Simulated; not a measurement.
Job for the program: R-wB97X-V/def2-TZVPPD on C2H3N (SMILES CC#N) with ghost functions, monomers drawn apart or pushed together. Files ending in .json are basis or fitting sets from the Basis Set Exchange.

Input:
```yaml
crystal:
  periodic: [false, false, false]
  atoms:
    - {symbol: C, position_ang: [1.22427451, 0.39551444, 3.10663541]}
    - {symbol: C, position_ang: [-0.14048636, -0.09237468, 3.02132455]}
    - {symbol: N, position_ang: [-1.21729478, -0.48098013, 2.91112176]}
    - {symbol: H, position_ang: [1.24456860, 1.38302204, 3.56779860]}
    - {symbol: H, position_ang: [1.83294672, -0.28628111, 3.70071310]}
    - {symbol: H, position_ang: [1.63788383, 0.46084603, 2.09869788]}
basis:
  gaussian:
    orbitals: def2-TZVPPD.json
    ghost_atoms:
      - {symbol: C, position_ang: [-0.46930834, -0.45528439, 0.16497162]}
      - {symbol: O, position_ang: [0.66485995, -0.05572211, 0.13568639]}
      - {symbol: H, position_ang: [-0.71021650, -1.52942070, 0.25603581]}
      - {symbol: H, position_ang: [-1.33382768, 0.22935422, 0.10211369]}
hamiltonian:
  xc: {name: wB97X-V}
scf: {lower_state_search: off}
```

The head of its log:

```
WARN dft: RAYON_NUM_THREADS=2 ignored (pool sized by the plan → 2); use --threads N
Functional definition: wB97X-V
these checks for a lower state are left out or cut short: stability, starts, cluster_reference, orbital_swaps, neighbouring_geometries, increment
integrals: 0.23 GiB planned
1146 factors; their error is unknown
integrals: 0.27 GiB planned
360 factors; integrals over basis functions are off by at most 3.9e-5 eV
mean field: 2.00 GiB planned
mean field evaluation 1: about -3609.2567 eV, gradient 4.1e1 eV
mean field evaluation 2: about -3609.0226 eV, gradient 4.4e1 eV
```

### Question
What total energy does the run end on?

### Answer
-132.7631 hartree.
